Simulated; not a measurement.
Debugging a polarisability from point charges of CH7BO, SMILES [BH3-][OH+]C (the DFT code, driven from Python).

`field_ch7bo.py`:
```python
import dft as az
from ase import Atoms
import numpy as np


def main() -> None:
    atoms = Atoms(["B", "O", "C", "H", "H", "H", "H", "H", "H", "H"], positions=[
        (-0.8795, 0.3512, -0.6408),
        (0.5154, 0.0581, -0.546),
        (0.7311, -0.5882, 0.6712),
        (-1.5144, -0.5875, -0.6511),
        (-1.1225, 0.9512, -1.7031),
        (-1.2747, 1.1311, 0.236),
        (1.016, 0.9362, -0.4858),
        (0.2622, -1.5453, 0.733),
        (0.4994, 0.0629, 1.6047),
        (1.8502, -0.8208, 0.7849),
    ])
    mol = az.Crystal.molecule_from_ase(atoms)

    job = (
        mol.calculation()
        .basis(gaussian="aug-cc-pVDZ")
        .functional("HF")
    )
    centre = np.mean([site.position_ang for site in mol.cartesian_sites], axis=0)
    field = 2 * 14.399645 * 3.0 / 30.0 ** 2


    def dipole(axis, sign):
        arm = 30.0 * np.eye(3)[axis]
        pair = [{"charge": sign * 3.0, "position_ang": (centre - arm).tolist()}, {"charge": -sign * 3.0, "position_ang": (centre + arm).tolist()}]
        deck = job.input().set(az.key.basis.gaussian.point_charges, pair)
        return np.array(az.Session.from_dict(deck).plan().execute().report["charge_distribution"]["dipole_moment_e_ang"])


    print(f"field {field:.4f} V/A")
    alpha = np.array([(dipole(axis, 1) - dipole(axis, -1)) / (2 * field) * 14.399645 for axis in range(3)])
    print("polarisability tensor (A^3)")
    print(np.array2string(alpha, precision=3, suppress_small=True))
    print(f"mean {np.trace(alpha) / 3:.3f} A^3 = {np.trace(alpha) / 3 / 0.14818471:.2f} bohr^3")


if __name__ == "__main__":
    main()
```

```console
$ python field_ch7bo.py
field 0.0960 V/A
Traceback (most recent call last):
  File "field_ch7bo.py", line 45, in <module>
    main()
    ~~~~^^
  File "field_ch7bo.py", line 38, in main
    alpha = np.array([(dipole(axis, 1) - dipole(axis, -1)) / (2 * field) * 14.399645 for axis in range(3)])
                       ~~~~~~^^^^^^^^^
  File "field_ch7bo.py", line 34, in dipole
    return np.array(az.Session.from_dict(deck).plan().execute().report["charge_distribution"]["dipole_moment_e_ang"])
                    ~~~~~~~~~~~~~~~~~~~~~~~~~~~~~~~~~~~~~~~~~~~~~~~~~~^^^^^^^^^^^^^^^^^^^^^^^
KeyError: 'charge_distribution'
$ echo $?
1
```

Find the fault and give the corrected script.

The fault: the script reads a product that it never asked for. The correction:

```diff
--- before
+++ after
@@ -24,2 +24,3 @@
         .functional("HF")
+        .forces()
     )
```

After the fix:

```console
$ python field_ch7bo.py
field 0.0960 V/A
polarisability tensor (A^3)
[[ 5.479 -0.238  0.397]
 [-0.236  5.444 -0.251]
 [ 0.398 -0.254  5.746]]
mean 5.556 A^3 = 37.50 bohr^3
```

The geometry is a force-field or estimated start, not a minimum of this method, and the basis set is short of its limit. The field of two point charges is only nearly even. It ran for 28 s on 1 thread of Arm Neoverse N1 (shared host), peak memory 0.32 GiB.

(Lines on the test bed's own set-up are left out of the output.)
